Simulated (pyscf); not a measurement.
Optimised with ωB97X-D3(BJ)/def2-SVP in PySCF.

Q: HO–B(Cl)–Cl + borane (BH₃) -> H₂B–O–B(Cl)–Cl + hydrogen (H₂)
Surface: singlet. Broken: H–O, B–H. Formed: B–O, H–H. Give ΔE‡ and ΔE from PBE/def2-TZVP, relative to the separated reactants.

A: ΔE‡ = 27.9 kJ/mol, ΔE = -101.5 kJ/mol. ωB97M-D3(BJ)/def2-TZVP gives 55.2 kJ/mol and -94.8 kJ/mol. Zero-point energy shifts the barrier by +1.2 kJ/mol. It is a four-centre exchange, with an imaginary mode of 1417i cm⁻¹. On the reactant side the descent ends in an adduct with a B–O contact, 35.8 kJ/mol under the separated species and 92.9 kJ/mol under the saddle at ωB97X-D3(BJ)/def2-TZVP. What is counted as formed (B–O) is already present as a longer contact in the reactant adduct; forming that adduct is a step of its own. One saddle was located; it need not be the lowest between these sides.
